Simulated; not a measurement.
Species: germanium atom, Ge, charge 0, multiplicity 3.

Parts of the frozen-core correlation energy in cc-pVDZ (unnamed code hartree). Frozen orbitals: 14; correlated occupied orbitals by spin: 3 and 1; virtual: 10 and 12. UHF or UKS for open shells. Spin-orbit coupling is left out. No relativistic terms.

| term | value |
|---|---|
| reference (HF) | -2075.29166 |
| MP2 opposite-spin | [?] |
| MP2 same-spin | [?] |
| CCSD correlation | -0.05629 |
| (T) | [?] |
| CCSDT minus CCSD(T) | -0.00027 |
| CCSDT(Q) minus CCSD(T) | -0.00029 |
| T1 diagnostic | 0.008 |
| largest doubles amplitude | 0.098 |
| <S^2> of the reference | 2.009 |

Question: Some entries are withheld; supply them.

Answer: 
- MP2 opposite-spin, value: -0.03338
- MP2 same-spin, value: -0.00679
- (T), value: -0.00071
